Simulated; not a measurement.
The gradient vanishes at this geometry of [methanol]+.

```xyz
6

C      0.3687    -0.0460    -0.0591
O     -0.8492    -0.6341     0.0593
H      0.5740     0.6527     0.8185
H      1.1492    -0.7906    -0.2370
H      0.3425     0.8024    -0.8207
H     -1.5852     0.0156     0.2222
```
Charge +1, spin multiplicity 2.

Task: Is this stationary point a minimum or a saddle point for PBE/def2-TZVP, unrestricted? Give the evidence from the Hessian.

Result: Minimum. Modes (cm⁻¹): 148, 870, 989, 1007, 1186, 1188, 1267, 1428, 2553, 2667, 3129, 3448. Another start of this set ends 1.08 kcal/mol lower at this level (same bonds; that end against this one: another conformation, H–C–O–H torsions 0/132° against 51/180°; Cs). At this point <S²> = 0.75.
